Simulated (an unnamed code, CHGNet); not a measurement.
Pyrite PtSb2: formation enthalpy by level of theory

No measured value is used here.

| level (code) | value (eV/atom) |
|---|---|
| CHGNet 0.3.0 | -0.604 |
| LDA (unnamed code) | -0.506 |
| PBE (unnamed code) | -0.467 |
| revPBE (unnamed code) | -0.455 |
| rVV10 (unnamed code) | -0.411 |
| r²SCAN-D4 (unnamed code) | -0.540 |
| PBE0 (unnamed code) | -0.655 |

Density-functional levels without +SOC have no spin–orbit coupling, which shifts binding energies of heavy elements. CHGNet 0.3.0: the energies of CHGNet 0.3.0 can hold anion corrections fitted to measured formation enthalpies. PBE, revPBE, rVV10: an element that serves as reference has a cell well above its measured volume. Each level is taken at its own relaxed cell. Cutoffs and k meshes differ between the levels. The unnamed code's density-functional and Hartree–Fock values are scalar-relativistic unless marked +SOC, with PAW data made under PBE.

Machine-learned potentials (CHGNet 0.3.0) are trained on DFT data: a solid inside that data is no test of them.

The unnamed code is a program for electronic structure.
